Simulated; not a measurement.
**One shape, several levels: AlNH4 (AlH2(NH2))**

Aim: a comparison of 6 runs (HF/STO-3G, BHLYP/STO-3G, r2SCAN0/STO-3G, wB97X/STO-3G, CCSDTQ/STO-3G, CCSD/STO-3G) of AlNH4 (AlH2(NH2)). 

The results are computed with an electronic-structure code.

54 further runs of the same task are left out: 2 that didn't finish, 52 set aside as unsound or not needed.

## 1. The molecule

The species is AlNH4 (6 atoms), meant as a singlet with charge 0. As SMILES, `[H][Al]([H])[NH2]`. The H6–N4 distance was set to 2.536 Å, away from the relaxed value. At this shape a bond of the SMILES string is far longer than usual.

Bond lengths: Al1–N4 1.775 Å, Al1–H2 1.541 Å, Al1–H3 1.542 Å, N4–H5 1.014 Å. Angles: Al1–N4–H5 127.0°, H2–Al1–N4 121.7°, H3–Al1–N4 121.7°, H2–Al1–H3 116.6°.

## 2. A single-point energy at HF/STO-3G (run 1)

The input, job.yaml:

```yaml
crystal:
  periodic: [false, false, false]
  atoms:
    - {symbol: Al, position_ang: [0.839428, 1.520505, -1.210032]}
    - {symbol: H, position_ang: [2.379348, 1.564815, -1.173902]}
    - {symbol: H, position_ang: [0.110668, 2.879275, -1.234692]}
    - {symbol: "N", position_ang: [-0.049552, -0.016285, -1.220812]}
    - {symbol: H, position_ang: [-0.375622, -0.527205, -2.033892]}
    - {symbol: H, position_ang: [-0.763230, -1.367490, 0.802720]}
basis:
  gaussian: {orbitals: STO-3G}
accuracy: high
hamiltonian: {xc: hf}
```

The run is started by

```console
$ dft run job.yaml --threads 1 --pin off --max-ram 2610MiB --events-out events.jsonl --progress --plain --runs-dir runs
```

The program printed:

```text
Warning: RAYON_NUM_THREADS=1 ignored (pool sized by the plan → 1); use --threads N
Functional definition: HF
  name "HF"
  exchange = exact_x
  correlation = 0
310 factors; integrals over basis functions are off by at most 1.3e-8 eV
mean field evaluation 1: about -8012.4236 eV, gradient 3.3e1 eV
mean field evaluation 2: about -8012.4371 eV, gradient 3.3e1 eV
mean field evaluation 4: about -8018.8541 eV, gradient 2.2e0 eV
mean field evaluation 8: about -8018.8784 eV, gradient 4.9e-2 eV
mean field evaluation 16: about -8011.5090 eV, gradient 1.9e1 eV
mean field evaluation 32: about -8018.7263 eV, gradient 1.3e0 eV
mean field -8018.87843935 eV, -294.6883472550 hartree, gradient 2.2e-8 eV, S^2 0.000000; 0 other end points of the search recorded, 0 dependent functions left out
reference -8018.87843935 eV, -294.6883472550 hartree; 12, 12 occupied and 6, 6 virtual orbitals, 310 factors
Total energy: -8018.87843935 eV, -294.6883472550 hartree
```

Wall time 0.12 s (1 thread of Intel Xeon Platinum 8488C (Sapphire Rapids), shared host).

## 3. A single-point energy at BHLYP/STO-3G (run 2)

The input, run.yaml:

```yaml
crystal:
  periodic: [false, false, false]
  atoms:
    - symbol: Al
      position_ang: [0.839428, 1.520505, -1.210032]
    - symbol: H
      position_ang: [2.379348, 1.564815, -1.173902]
    - symbol: H
      position_ang: [0.110668, 2.879275, -1.234692]
    - symbol: N
      position_ang: [-0.049552, -0.016285, -1.220812]
    - symbol: H
      position_ang: [-0.375622, -0.527205, -2.033892]
    - symbol: H
      position_ang: [-0.763230, -1.367490, 0.802720]
basis:
  gaussian: {orbitals: STO-3G}
accuracy: high
hamiltonian: {xc: {name: BHLYP}}
```

The run is started by

```console
$ dft run run.yaml --threads 1 --pin off --max-ram 2610MiB --events-out events.jsonl --progress --plain --runs-dir runs
```

The program printed:

```text
Warning: RAYON_NUM_THREADS=1 ignored (pool sized by the plan → 1); use --threads N
Functional definition: BHLYP
  name "BHLYP"
  parameter a = 0.5
  exchange = (1 - a)*b88_x + a*exact_x
  correlation = lyp_c
310 factors; integrals over basis functions are off by at most 1.3e-8 eV
mean field evaluation 1: about -8034.6727 eV, gradient 3.8e1 eV
mean field evaluation 2: about -8014.1553 eV, gradient 7.8e1 eV
mean field evaluation 4: about -8030.9618 eV, gradient 3.1e1 eV
mean field evaluation 8: about -8042.5154 eV, gradient 1.3e0 eV
mean field evaluation 16: about -8042.5233 eV, gradient 1.1e-6 eV
mean field -8042.52334568 eV, -295.5572815358 hartree, gradient 3.2e-8 eV, S^2 0.000000; 2 other end points of the search recorded, 0 dependent functions left out
reference -8042.52336690 eV, -295.5572823155 hartree; 12, 12 occupied and 6, 6 virtual orbitals, 310 factors
Total energy: -8042.52336690 eV, -295.5572823155 hartree
```

Wall time 1.6 s (1 thread of Intel Xeon Platinum 8488C (Sapphire Rapids), shared host); peak memory 0.13 GiB.

Runs 3 to 5 aren't shown in full; the table further down has their settings and results.

## 4. A single-point energy at CCSD/STO-3G (run 6)

The input, molecule.yaml:

```yaml
crystal:
  periodic: [false, false, false]
  atoms:
    - {symbol: Al, position_ang: [0.839428, 1.520505, -1.210032]}
    - {symbol: H, position_ang: [2.379348, 1.564815, -1.173902]}
    - {symbol: H, position_ang: [0.110668, 2.879275, -1.234692]}
    - {symbol: N, position_ang: [-0.049552, -0.016285, -1.220812]}
    - {symbol: H, position_ang: [-0.375622, -0.527205, -2.033892]}
    - {symbol: H, position_ang: [-0.763230, -1.367490, 0.802720]}
basis:
  gaussian:
    orbitals: STO-3G
correlation:
  method: ccsd
  frozen_orbitals: {Al: 5, H: 0, "N": 1}
accuracy: high
scf:
  omitted_lower_state_checks: [cluster_reference, increment]
```

The run is started by

```console
$ dft run molecule.yaml --threads 1 --pin off --max-ram 2610MiB --events-out events.jsonl --progress --plain --runs-dir runs
```

The program printed:

```text
Warning: RAYON_NUM_THREADS=1 ignored (pool sized by the plan → 1); use --threads N
[... 13 lines left out ...]
6 core orbitals not correlated: weight in the atoms' cores, before any rotation towards them, 0.999 or more for the frozen orbitals, at most 0.000 for the correlated occupied ones
[... 35 lines left out ...]
WARN: these amplitudes may be one of several solutions (largest doubles amplitude 0.72, level shift 11.88 eV)
Total energy: -8026.16070528 eV, -294.9559655920 hartree
Checks for a lower state left out: cluster_reference, increment
```

Run time: 0.24 s. Hardware: 1 thread of Intel Xeon Platinum 8488C (Sapphire Rapids), shared host.

## 5. All runs side by side

| run | level | frozen core orbitals | energy (Eh) | wall time |
| --- | --- | --- | --- | --- |
| 1 | HF/STO-3G | – | -294.688347 | 0.12 s |
| 2 | BHLYP/STO-3G | – | -295.557282 | 1.6 s |
| 3 | r2SCAN0/STO-3G | – | -295.544091 | 3.9 s |
| 4 | wB97X/STO-3G | – | -295.571287 | 5.1 s |
| 5 | CCSDTQ/STO-3G | 6 | -294.961659 | 6 s |
| 6 | CCSD/STO-3G | 6 | -294.955966 | 0.24 s |

## 6. What came out

| quantity | value |
| --- | --- |
| run 6: total energy | -294.95597 Eh |
| run 6: correlation energy (6 core orbitals frozen) | -267.6 mEh |
| run 6: T1 diagnostic | 0.025 |

**Reading.** Below the HF energy at the same shape and in the same basis (STO-3G): CCSDTQ -273.3 mEh; CCSD -267.6 mEh. Totals of different functionals can't be ranked against each other. In runs 5, 6 the log says that unrestricted orbitals would lower the reference, so the values rest on an unstable closed-shell determinant (other closed-shell runs at this shape may share the fault). In runs 1, 2, 3, 4, 5, 6 the basis is minimal, so the values are rough. All runs together took 17 s, the longest 6 s.
